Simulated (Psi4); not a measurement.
# BPH3Cl (SMILES PBCl): HSE06/def2-SVPD

What is the vertical ionisation energy of BPH3Cl at HSE06/def2-SVPD? 

Program for the calculation: Psi4 1.11.

2 further runs of the same task are left out: 2 set aside as unsound or not needed.

## (1) Starting point

BPH3Cl: 6 atoms, total charge 0, spin state singlet. SMILES: `PBCl`. The coordinates come from a GFN2-xTB relaxation. This is one conformer, not always the lowest.

Bond lengths: P1–B2 1.884 Å, B2–Cl3 1.695 Å, P1–H4 1.380 Å, P1–H5 1.379 Å, B2–H6 1.173 Å. Angles: P1–B2–Cl3 120.0°, P1–B2–H6 120.9°, Cl3–B2–H6 118.6°, B2–P1–H4 100.2°, B2–P1–H5 98.8°, H4–P1–H5 96.0°.

## (2) A single-point energy at HSE06/def2-SVPD

Contents of job.in:

```
memory 1.6 GB

molecule mol {
  P     -0.377850     0.516840    -0.948490
  B      0.665420    -0.279920     0.403140
  Cl     0.669800    -1.964800     0.589550
  H     -1.530850    -0.233270    -0.840970
  H     -0.846400     1.603250    -0.239160
  H      1.419880     0.357890     1.035930
  symmetry c1
}

set {
  basis                def2-SVPD
  puream               true
  e_convergence        1e-09
  d_convergence        1e-08
  scf_type             pk
  dft_radial_points    99
  dft_spherical_points 590
}

e, wfn = energy('hse06', return_wfn=True)
oeprop(wfn, 'DIPOLE', 'WIBERG_LOWDIN_INDICES', 'MULLIKEN_CHARGES')
```

Command:

```sh
psi4 -n 1 job.in job.out
```

job.out:

```text
[...]
  Running in c1 symmetry.
[...]
  Nuclear repulsion =  119.275925612600176
[...]
  Multiplicity = 1
[...]
  Nalpha       = 20
  Nbeta        = 20
[...]
    Number of basis functions: 95
[...]
   @RKS iter   1:  -827.59135820218648   -7.81816e-02   3.85896e-03 DIIS/ADIIS
[...]
   @RKS iter  11:  -827.68568169468585    3.52429e-12   3.91987e-09 DIIS
[...]
    Orbital Energies [Eh]
    ---------------------
    Doubly Occupied:
       1A   -101.695832     2A    -77.190907     3A     -9.538664
       4A     -7.275230     5A     -7.271314     6A     -7.268597
       7A     -6.836343     8A     -6.596412     9A     -4.736227
      10A     -4.734917    11A     -4.732283    12A     -0.868787
      13A     -0.663322    14A     -0.506102    15A     -0.432790
      16A     -0.392282    17A     -0.379557    18A     -0.367571
      19A     -0.309919    20A     -0.264657
[...]
  @RKS Final Energy:  -827.68568169468585
   => Energetics <=
    Nuclear Repulsion Energy =            119.2759256126001759
    One-Electron Energy =               -1378.9551649772847668
    Two-Electron Energy =                 475.2146197645693633
    DFT Exchange-Correlation Energy =     -43.2210620945704349
    Empirical Dispersion Energy =           0.0000000000000000
    VV10 Nonlocal Energy =                  0.0000000000000000
    Total Energy =                       -827.6856816946858544
[...]
 Multipole Moments:
 ------------------------------------------------------------------------------------
     Multipole            Electronic (a.u.)      Nuclear  (a.u.)        Total (a.u.)
 ------------------------------------------------------------------------------------
 L = 1.  Multiply by 2.5417464519 to convert [e a0] to [Debye]
 Dipole X            :          1.5816279           -1.8028501           -0.2212222
 Dipole Y            :         -2.9920630            3.2255943            0.2335313
 Dipole Z            :          0.2088817           -0.0916376            0.1172442
 Magnitude           :                                                    0.3423774
[...]
  Mulliken Charges: (a.u.)
   Center  Symbol    Alpha    Beta     Spin     Total
       1     P     7.71441  7.71441  0.00000 -0.42883
       2     B     2.48979  2.48979  0.00000  0.02041
       3    CL     8.69196  8.69196  0.00000 -0.38392
       4     H     0.38271  0.38271  0.00000  0.23459
       5     H     0.38321  0.38321  0.00000  0.23358
       6     H     0.33792  0.33792  0.00000  0.32417
   Total alpha = 20.00000, Total beta = 20.00000, Total charge =  0.00000
  Wiberg Bond Indices using Orthogonal Lowdin Orbitals:
[...]
```

Wall time 22 s (1 thread of Intel Xeon 6975P-C (Granite Rapids), shared host); peak memory 0.86 GiB.

## (3) The doublet cation, same level

Contents of bclh3p.xyz:

```xyz
6
BClH3P
P     -0.377850     0.516840    -0.948490
B      0.665420    -0.279920     0.403140
Cl     0.669800    -1.964800     0.589550
H     -1.530850    -0.233270    -0.840970
H     -0.846400     1.603250    -0.239160
H      1.419880     0.357890     1.035930
```

Contents of calc.py:

```python
import psi4

psi4.set_memory('1600 MB')
psi4.set_num_threads(1)
psi4.set_output_file('bclh3p.out', False)

with open('bclh3p.xyz') as f:
    atoms = ''.join(f.readlines()[2:])
mol = psi4.geometry('1 2\n' + atoms + 'symmetry c1')

psi4.set_options({
    'basis': 'def2-SVPD',
    'reference': 'uks',
    'puream': True,
    'e_convergence': 1e-09,
    'd_convergence': 1e-08,
    'scf_type': 'pk',
    'dft_radial_points': 99,
    'dft_spherical_points': 590,
    'maxiter': 200,
})

energy_value, wavefunction = psi4.energy("hse06", molecule=mol, return_wfn=True)
psi4.oeprop(wavefunction, "LOWDIN_CHARGES", "WIBERG_LOWDIN_INDICES", "MAYER_INDICES", title="HSE06")
print('E =', round(energy_value, 9))
```

Command:

```sh
python calc.py
```

bclh3p.out:

```text
[...]
  Running in c1 symmetry.
[...]
  Nuclear repulsion =  119.275925612600176
[...]
  Multiplicity = 2
[...]
  Nalpha       = 20
  Nbeta        = 19
[...]
    Number of basis functions: 95
[...]
   @UKS iter   1:  -827.26636014674682    2.46816e-01   2.94995e-03 DIIS/ADIIS
[...]
   @UKS iter  14:  -827.32732763967761   -5.68434e-13   9.44556e-09 DIIS
[...]
   @S^2 Observed:                7.597447316E-01
[...]
    Orbital Energies [Eh]
    ---------------------
    Alpha Occupied:
       1A   -101.928801     2A    -77.489651     3A     -9.769356
       4A     -7.505610     5A     -7.503359     6A     -7.499523
       7A     -7.079194     8A     -6.893015     9A     -5.037273
      10A     -5.029762    11A     -5.028489    12A     -1.093116
      13A     -0.937014    14A     -0.734986    15A     -0.670757
      16A     -0.633766    17A     -0.615232    18A     -0.594453
      19A     -0.559160    20A     -0.527301
    Alpha Virtual:
      21A     -0.306265    22A     -0.220161    23A     -0.201887
      24A     -0.160707    25A     -0.135799    26A     -0.116568
[...]
  @UKS Final Energy:  -827.32732763967761
   => Energetics <=
    Nuclear Repulsion Energy =            119.2759256126001759
    One-Electron Energy =               -1368.9674102421427051
    Two-Electron Energy =                 465.3358258032346271
    DFT Exchange-Correlation Energy =     -42.9716688133695612
    Empirical Dispersion Energy =           0.0000000000000000
    VV10 Nonlocal Energy =                  0.0000000000000000
    Total Energy =                       -827.3273276396774918
[...]
 Multipole Moments:
 ------------------------------------------------------------------------------------
     Multipole            Electronic (a.u.)      Nuclear  (a.u.)        Total (a.u.)
 ------------------------------------------------------------------------------------
 L = 1.  Multiply by 2.5417464519 to convert [e a0] to [Debye]
 Dipole X            :          1.1894389           -1.8028501           -0.6134112
 Dipole Y            :         -1.9252829            3.2255943            1.3003114
 Dipole Z            :         -0.4748454           -0.0916376           -0.5664830
 Magnitude           :                                                    1.5453110
[...]
```

Standard output:

```text
E = -827.32732764
```

Run time: 34 s. Hardware: 1 thread of Intel Xeon 6975P-C (Granite Rapids), shared host; peak memory 0.87 GiB.

## (4) Outcome

Level: HSE06/def2-SVPD.

| quantity | value |
| --- | --- |
| singlet BPH3Cl: total energy | -827.68568 Eh |
| singlet BPH3Cl: dipole moment | 0.87 D |
| singlet BPH3Cl: HOMO energy | -7.20 eV |
| singlet BPH3Cl: LUMO energy | -2.10 eV |
| singlet BPH3Cl: HOMO–LUMO gap | 5.10 eV |
| doublet cation: total energy | -827.32733 Eh |
| doublet cation: HOMO energy (highest over α and β) | -14.25 eV |
| doublet cation: LUMO energy (lowest over α and β) | -12.27 eV |
| doublet cation: ⟨S²⟩ | 0.760 |
| vertical ionisation energy (to the doublet cation) | 9.751 eV |

**Reading.** The vertical ionisation energy comes to 9.75 eV (225 kcal/mol). −ε(HOMO) before ionisation, 7.20 eV, is 2.55 eV below this ionisation energy.
